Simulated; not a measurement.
# BGeH3 (H-bridged), singlet in cc-pVTZ: errors against RCCSDT(Q)

Geometry: a point of a stretch scan, not a stationary point.

```xyz
5

Ge   -0.0015   -0.0107    0.3249
B    -0.0658   -0.0107   -1.6230
H     1.1614   -0.0107   -1.0227
H    -0.1413   -1.0494   -2.2247
H    -0.2081    1.9479   -2.7576
```

Basis cc-pVTZ. Only valence electrons are correlated (noble-gas cores and the filled d shells of p-block atoms frozen), which leaves 10 electrons in 100 orbitals. R marks a restricted (for open shells ROHF) determinant. Active spaces: pair = (2e, 2o) about the gap. No spin–orbit coupling is included, and no scalar relativity.

Full CI isn't at hand for all of this; RCCSDT(Q) serves as the reference, and is uncertain by the last step of the cluster series or more.

RHF is unstable: UHF (⟨S²⟩ = 0.96) lies 0.74 eV below the lowest RHF solution. Higher spins weren't run at this geometry and may lie near or lower.

```
UHF ⟨S²⟩                          : 0.963
T1 diagnostic (RCCSD)             : 0.0382
largest doubles amplitude (RCCSD) : 0.138
```

Question: From what is known of these methods and the diagnostics, rank them by the size of their error in total energy against RCCSDT(Q) in cc-pVTZ, smallest first (an estimate: the text doesn't fix the numbers).
A. NEVPT2 (pair space)
B. BCCD(T)
C. RCCSD
D. RHF
E. RMP2

Answer: B (2.76 mEh), C (18.30 mEh), A (44.37 mEh), E (60.69 mEh), D (281.75 mEh).

All errors are against RCCSDT(Q) in cc-pVTZ. Within each family the higher level lies nearer, as is usual though not guaranteed.

Cost: 15 timed runs behind this (inputs of 5 atoms) took 1.5 to 40 s of wall time each (median 10 s), on 1 to 2 threads of AMD EPYC 7R13, plus one NVIDIA H100 GPU for 4 of the runs. Of these: BCCD(T)/cc-pVTZ, 6 s on one thread; CCSDT(Q)/cc-pVTZ (2 runs), 10 to 40 s each on one NVIDIA H100 GPU, with 2 threads. This isn't a like-for-like benchmark. The hosts and some GPUs were shared with other jobs. The program was a development build.
